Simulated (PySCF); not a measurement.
## Static response to an electric field

Compound: 3-chloropentane, C5H11Cl.
Cartesian coordinates in Å at the GFN2-xTB level; atoms count from 1:
```
atom  x, y, z in Å
C1    -2.533    0.257    0.242
C2    -1.261   -0.580    0.206
C3    -0.006    0.266    0.020
Cl4   -0.074    1.059   -1.590
C5     1.277   -0.551    0.113
C6     2.531    0.314    0.054
H7    -3.401   -0.383    0.381
H8    -2.655    0.806   -0.688
H9    -2.497    0.973    1.061
H10   -1.161   -1.127    1.147
H11   -1.321   -1.310   -0.603
H12    0.011    1.084    0.746
H13    1.294   -1.282   -0.698
H14    1.259   -1.099    1.059
H15    2.539    1.031    0.873
H16    2.572    0.863   -0.883
H17    3.420   -0.307    0.130
```

Level: B3LYP/def2-SVPD (PySCF), static field, nuclei fixed, core orbitals frozen in the response. The polarisability tensor in these axes (au):

```
x   85.49 -0.05 -0.38
y   -0.05 70.98 -5.71
z   -0.38 -5.71 73.44
```

Task: Give the principal values, the mean and the anisotropy Δα = √{½[(α1 − α2)² + (α2 − α3)² + (α1 − α3)²]}.

Result: Principal values 66.36, 78.04 and 85.51 au; mean 76.64 au = 11.36 Å³ = 12.64 × 10⁻⁴⁰ C²·m²/J; Δα = 16.71 au (22 % of the mean).

Task: What is the dipole moment, and where does it point?

Result: (0.08, -1.08, 1.76) D, 2.07 D in size, pointing from the negative to the positive side. Measured along this direction, the outermost atoms are Cl4 at the negative end and H10 and H14 at the positive end.

Task: In TDDFT the mean static polarisability is Σ f/ω² over all singlet excitations (ω in hartree). How much of it do the 8 lowest give? Their energies (eV) and oscillator strengths: 7.26, 0.0032; 7.27, 0.0048; 7.67, 0.0180; 7.70, 0.0221; 8.22, 0.0009; 8.24, 0.0226; 8.26, 0.0052; 8.30, 0.0061.

Result: They add up to 0.99 au, 1.3 % of the 76.64 au; the largest single term is 0.28 au, from the state at 7.70 eV. Terms in order: 0.05, 0.07, 0.23, 0.28, 0.01, 0.25, 0.06, 0.07 au. Higher excitations give the rest. The strengths listed sum to 0.083.

Task: Find the Langevin capture rate constant for H3+ (3.023 u) meeting this molecule (106.055 u), k = 2.342 × 10⁻⁹ cm³/s × √(α in Å³ / reduced mass in u).

Result: The reduced mass is 2.94 u, so k = 4.60 × 10⁻⁹ cm³/s. The formula leaves out the permanent dipole, which adds to the capture rate.

Task: Give the principal axes and the span of the nuclei along them.

Result: Largest value along (1.00, 0.01, -0.04), where the nuclei span 6.83 Å; middle along (0.04, -0.63, 0.78), 3.46 Å; least along (0.01, 0.78, 0.63), 2.80 Å. The response follows the extents in order.

Task: How large is μ²/3kT at 273 K beside α?

Result: In Gaussian units μ²/3kT = 37.93 Å³ against 11.36 Å³, a ratio of 3.34; the Debye molar polarisation (4π/3)N_A(α + μ²/3kT) is 124.3 cm³/mol, leaving out the vibrational part.

Task: What would n − 1 = 2πNα be for an ideal gas of these molecules at 400 K and 1 atm, electronic part alone?

Result: N = p/kT = 1.8347 × 10¹⁹ cm⁻³, so n − 1 = 2π × N × 11.36 × 10⁻²⁴ cm³ = 1309 × 10⁻⁶ at long wavelengths, for an ideal gas.

One conformer (not necessarily the lowest) at the GFN2-xTB geometry, without solvent, vibrations or thermal averaging.

Time and hardware: the TDDFT B3LYP/def2-SVPD run behind this (17 atoms in its input) needed 52 s on one thread (processor not recorded).
